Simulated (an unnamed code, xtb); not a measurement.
# Ranking isomers of C3H5N3

7 gas-phase structures of C3H5N3, from a drawn sample of its isomers (lower ones may exist). Each was relaxed with GFN2-xTB:

A. `Cc1nc[nH]n1`, a singlet
B. `Cn1nccn1`, a singlet
C. `Cn1cnnc1`, a singlet
D. `Nc1cn[nH]c1`, a singlet
E. `Cn1ccnn1`, a singlet
F. `Cc1cnn[nH]1`, a singlet
G. `Cn1cncn1`, a singlet

Question: Which do you expect lowest at r2SCAN-D4/def2-SVP, and how would the others follow?

Answer: Calculated order at r2SCAN-D4/def2-SVP: A (0.0), G (6.0), D (12.1), C (16.3), B (17.2), F (18.4), E (23.8) kcal/mol. Less than 1 kcal/mol parts C and B, so the order within that pair means little.

Energies above the lowest of each column, in kcal/mol; the last columns are at PBE-D3(BJ)/def2-SVP geometries and were run for some of them only (a dash: not run or not comparable):

| structure | GFN2-xTB | HF/STO-3G | r2SCAN-D4/def2-SVP | PBE-D3(BJ)/def2-SVP | CCSD(T)/def2-SVP + ΔMP2/def2-TZVPP |
| --- | --- | --- | --- | --- | --- |
| A | 1.3 | 0.0 | 0.0 | 0.0 | 0.0 |
| G | 0.0 | 3.1 | 6.0 | 6.3 | 6.2 |
| D | 16.6 | 22.9 | 12.1 | 11.9 | 14.5 |
| C | 4.8 | 7.9 | 16.3 | 15.8 | – |
| B | 11.7 | 13.0 | 17.2 | 16.5 | – |
| F | 17.6 | 12.2 | 18.4 | 17.0 | – |
| E | 16.7 | 16.1 | 23.8 | – | – |

CCSD(T)/def2-SVP + ΔMP2/def2-TZVPP puts A lowest of those it was run on; GFN2-xTB picks G. Flexible structures stand in one conformer each, not always the lowest. Frequencies (PBE-D3(BJ)/def2-SVP) were run for A, D, G alone. ΔMP2 is the change of the MP2 energy from the smaller to the larger basis.

Over these structures GFN2-xTB departs from r2SCAN-D4/def2-SVP by 4.5 kcal/mol on average once a common shift is removed. The r2SCAN-D4/def2-SVP energy: about 3.6 s on a shared host (unnamed code).

Hardware used for the timed runs behind this: 2 threads of Arm Neoverse N1. The machines were shared, and the unnamed code was a development build.
